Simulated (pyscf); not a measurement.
**Radical attack on the hydroxyl oxygen with a 1,2-hydrogen shift from O to C: H₂C=CH–OH + OH• → •H₂C–CH₂–O–OH**

Gas phase, doublet surface, charge 0. Bonds broken: O3–H7. Bonds formed: C2–H7, O3–O4. Optimised with ωB97X-D3(BJ)/def2-SVP in PySCF.

Transition state (Å):

```xyz
9

C      1.3042     0.1555    -0.7213
C     -0.0480     0.4547    -0.5174
O     -0.4638     1.4270     0.3456
O     -0.3258     0.6381     2.0965
H      1.5935    -0.6576    -1.3909
H      2.0736     0.7830    -0.2644
H     -0.3189     1.5444    -1.0062
H     -0.8056    -0.2900    -0.8189
H     -1.0396     1.2020     2.4402
```

One imaginary mode, 1785i cm⁻¹; descent along it reached the two sides named, in the forms told below.

```json
[
 {"bond": "O3–H7", "change": "breaks", "reactant side (Å)": "0.962", "saddle": "1.365", "product side": "1.979"},
 {"bond": "C2–H7", "change": "forms", "reactant side (Å)": "1.933", "saddle": "1.225", "product side": "1.109"},
 {"bond": "O3–O4", "change": "forms", "reactant side (Å)": "2.9", "saddle": "1.925", "product side": "1.424"}
]
```

Electronic energies relative to the separated reactants (eV):

| level | barrier | reaction energy |
|---|---|---|
| ωB97X-D3(BJ)/def2-TZVP | 3.15 | +1.24 |
| PBE/def2-TZVP | 2.34 | +1.04 |
| r²SCAN/def2-TZVP | 2.60 | +1.13 |
| B3LYP-D3(BJ)/def2-TZVP | 2.86 | +1.31 |
| PBE0-D3(BJ)/def2-TZVP | 2.90 | +1.19 |
| M06-2X/def2-TZVP | 3.28 | +1.29 |
| ωB97M-D3(BJ)/def2-TZVP | 3.17 | +1.34 |
| HF/def2-TZVP | 3.59 | +2.13 |

With ωB97M-D3(BJ)/def2-TZVP energies and thermal terms (ideal gas, 1 atm, RRHO with modes under 100 cm⁻¹ raised to 100, one conformer, R ln 2 for rigid chiral ones), in eV:

```
T (K)   ΔH‡   ΔG‡     ΔH     ΔG
-----  ----  ----  -----  -----
298    3.05  3.40  +1.40  +1.77
600    3.07  3.74  +1.41  +2.14
900    3.09  4.07  +1.44  +2.50
1200   3.12  4.40  +1.47  +2.85
```

On the reactant side the descent ends in a complex (not fully relaxed), 0.17 eV under the separated species and 3.32 eV under the saddle at ωB97X-D3(BJ)/def2-TZVP. Abstraction by the radical was not located in this set and often lies lower. H₂C=CH–OH lies 0.45 eV over its isomer H₃C–CH=O, and others may lie lower still (electronic energy, ωB97M-D3(BJ)). •H₂C–CH₂–O–OH lies 2.83 eV over its isomer H₃C–CH(O•)–OH, and others may lie lower still (electronic energy, ωB97M-D3(BJ)). One saddle was located; it need not be the lowest between these sides. An unrestricted DFT solution here is markedly spin-contaminated. Left out: orbital degeneracy and the spin-orbit lowering of OH.
